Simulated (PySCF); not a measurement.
How PBE and PBE0 compare on the HOMO–LUMO gap of the Kohn–Sham levels of organic and small non-metal molecules.

Values in eV, from PySCF. Where two bases are given, the first is that of PBE. PBE0 is a level with its own limits.

```csv
system,basis,PBE,PBE0,PBE − PBE0
DMSO singlet,def2-TZVP,5.24,7.58,-2.34
fluoromethane singlet,def2-TZVP,8.77,11.44,-2.68
diphenylamine singlet,def2-SVP,3.51,5.30,-1.79
"1,1,1,2-tetrafluoroethane singlet",def2-TZVP,8.85,11.74,-2.89
PGME singlet,def2-TZVP,6.40,8.86,-2.46
CC(=O)c1cccc(C=O)c1 singlet,def2-SVP,2.76,5.32,-2.56
FC(F)(F)c1ccc(-c2cccs2)cc1 singlet,def2-SVP,3.17,4.82,-1.65
c1ccc(Cc2cccnc2)cc1 singlet,def2-SVP,3.90,6.29,-2.38
Fc1ccsc1-c1sccc1F singlet,def2-TZVP,3.00,4.64,-1.64
C#Cc1cccs1 singlet,def2-TZVP,3.62,5.38,-1.76
COC(=O)CCc1ccco1 singlet,def2-SVP,4.60,6.73,-2.13
c1coc(-c2cccs2)c1 singlet,def2-TZVP,3.01,4.64,-1.63
C/C=C\CC singlet,def2-TZVP,5.53,7.66,-2.13
O=Cc1ccccc1-c1ccco1 singlet,def2-SVP,2.75,4.63,-1.88
CC(C)Cc1ccccc1 singlet,def2-SVP,4.98,6.90,-1.92
```

Question: What do these rows say about the size and sign of the difference from PBE0?

Answer: The mean difference from PBE0 is -2.12 eV (median -2.13) and the mean absolute one 2.12 eV (median 2.13); PBE lies above in 0 and below in 15 of 15 cases. It is closest for c1coc(-c2cccs2)c1 singlet (-1.63), Fc1ccsc1-c1sccc1F singlet (-1.64), FC(F)(F)c1ccc(-c2cccs2)cc1 singlet (-1.65) and furthest off for 1,1,1,2-tetrafluoroethane singlet (-2.89), fluoromethane singlet (-2.68), CC(=O)c1cccc(C=O)c1 singlet (-2.56).
